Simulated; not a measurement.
# CO: ladder of basis sets from a Python script

A script is to give a ladder of basis sets; the system is CO.

All numbers are computed with an electronic-structure code, driven from Python. The levels of theory stand in the script.

## 1. The system

Bond lengths: C1–O2 1.310 Å.

The script holds or builds the structure itself.

## 2. Script

File basis_co.py:

```python
"""How the energy of CO converges with the basis."""

import dft as az
from ase import Atoms

atoms = Atoms(["C", "O"], positions=[
    [0.0, 0.0, 0.0],
    [0.0, 0.0, 1.31],
])
mol = az.Crystal.molecule_from_ase(atoms)

base = mol.calculation().functional("b3lyp")

energies = {}
for basis in ["cc-pVDZ", "cc-pVTZ", "cc-pVQZ"]:
    summary = base.basis(gaussian=basis).run(threads=1).report
    size = summary["n_frozen"] + summary["n_occupied"][0] + summary["n_virtual"][0]
    energies[basis] = (summary["reference_energy_ev"] / 27.211386246, summary["free_energy_ev"] / 27.211386246)
    print(f"{basis:14s} {size:4d} orbitals  reference {energies[basis][0]:14.6f} Ha  total {energies[basis][1]:14.6f} Ha")

last = energies["cc-pVQZ"][1]
for basis, (_, total) in energies.items():
    print(f"{basis:14s} lies {27.211386 * (total - last):9.4f} eV above cc-pVQZ")
```

## 3. What the engine is handed

The engine receives this input (first run):

```yaml
crystal:
  periodic: [false, false, false]
  atoms:
    - { symbol: C, position_ang: [0.0, 0.0, 0.0] }
    - { symbol: O, position_ang: [0.0, 0.0, 1.31] }
basis:
  gaussian:
    orbitals: cc-pVDZ
hamiltonian:
  xc: b3lyp
```

## 4. The run

On the command line:

```console
> python basis_co.py
```

Log:

```text
cc-pVDZ          28 orbitals  reference    -113.274418 Ha  total    -113.274418 Ha
cc-pVTZ          60 orbitals  reference    -113.306205 Ha  total    -113.306205 Ha
cc-pVQZ         110 orbitals  reference    -113.314603 Ha  total    -113.314603 Ha
cc-pVDZ        lies    1.0935 eV above cc-pVQZ
cc-pVTZ        lies    0.2285 eV above cc-pVQZ
cc-pVQZ        lies    0.0000 eV above cc-pVQZ
```

It took 1.7 s on 1 thread of Arm Neoverse V1, shared host; peak memory 0.18 GiB.

## 5. What changed from run to run

The engine's inputs for the other runs:

Run 2, against run 1:

```diff
@@ -8 +8 @@
-    orbitals: cc-pVDZ
+    orbitals: cc-pVTZ
```

Run 3, against run 1:

```diff
@@ -8 +8 @@
-    orbitals: cc-pVDZ
+    orbitals: cc-pVQZ
```

## 6. Run by run

From the records of these 3 runs:

| run | basis | energy (eV) | SCF cycles | CPU time (s) |
| --- | --- | --- | --- | --- |
| 1 | cc-pVDZ | -3082.3539 | 12 | 0.24 |
| 2 | cc-pVTZ | -3083.2189 | 14 | 0.34 |
| 3 | cc-pVQZ | -3083.4474 | 14 | 0.62 |

## 7. What came out

```
                           quantity              value
                      runs compared                  3
change of the total from set to set  -0.865, -0.229 eV
```

What this shows: Against cc-pVDZ: cc-pVTZ -31.8 mHa and cc-pVQZ -40.2 mHa. The last step alone is -8.40 mHa. Notes:
- The drop along the ladder measures the basis error, and is no property of the molecule.
- The geometry is a force-field or estimated start, not a minimum of this method, and the last set is no limit. Much of the fall in a total is atomic energy, which cancels in bond and reaction energies.
- b3lyp holds the VWN-RPA fit, as in Gaussian; the form of ORCA and Turbomole is b3lyp5.
